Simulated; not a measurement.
**Relative stability**

The two ends of one reaction step of C2H4O3, closed shell (PBE0-D4/def2-TZVP).

A:

H1  (-0.313, -1.784, -1.447)
O2  (0.042, -1.147, -0.815)
C3  (-0.935, -0.242, -0.620)
O4  (-0.586, 0.706, 0.236)
C5  (0.709, 0.678, 0.831)
O6  (-2.003, -0.278, -1.154)
H7  (1.489, 0.750, 0.071)
H8  (0.852, -0.232, 1.414)
H9  (0.745, 1.548, 1.483)
(Å)

B:

| atom | x (Å) | y (Å) | z (Å) |
| --- | --- | --- | --- |
| H1 | -1.6164 | -1.3836 | -1.7744 |
| O2 | 0.4289 | -1.2942 | -0.7414 |
| C3 | -0.4761 | -0.5169 | -0.6025 |
| O4 | -0.4790 | 0.5531 | 0.1769 |
| C5 | 0.7295 | 0.7622 | 0.9014 |
| O6 | -1.6577 | -0.5959 | -1.2193 |
| H7 | 1.5683 | 0.8947 | 0.2171 |
| H8 | 0.9344 | -0.0846 | 1.5573 |
| H9 | 0.5680 | 1.6653 | 1.4849 |

Basis: def2-TZVPP; cores frozen in the correlated methods. B3LYP uses VWN-RPA correlation.

(1) Which structure is lower at CCSD(T), and by how much? (An estimate is asked for; the value comes from the calculation.)

The T1 diagnostic stays at or below 0.015.

## Answers

(1) By the calculation: B, by 14.8 kJ/mol (electronic energy, against the other). By their contacts, A is C₂H₄O₃ (COC(=O)O) and B is C₂H₄O₃ (COC(=O)O).

All methods give the same order:

```
      method  E(B) − E(A) (kJ/mol)
       SPW92                 -12.5
      PBE-D4                 -12.2
     BLYP-D4                 -11.7
   r2SCAN-D4                 -13.2
      B97M-V                 -13.3
     PBE0-D4                 -13.7
    B3LYP-D4                 -13.0
  r2SCAN0-D4                 -14.2
    BHLYP-D4                 -14.4
CAM-B3LYP-D4                 -13.7
     wB97X-V                 -14.2
     wB97M-V                 -14.1
      B2PLYP                 -13.9
    PBE-QIDH                 -14.9
  RPA on PBE                 -14.7
          HF                 -16.3
         MP2                 -14.9
        CCSD                 -15.1
     CCSD(T)                 -14.8
```

For scale, one of the runs: CCSD(T)/def2-TZVPP, 211 basis functions (an equivalent command: `dft run in.yaml --threads 4`). The run took 91 s on 4 CPU threads (shared host), with 3.3 GiB of host memory at its peak.
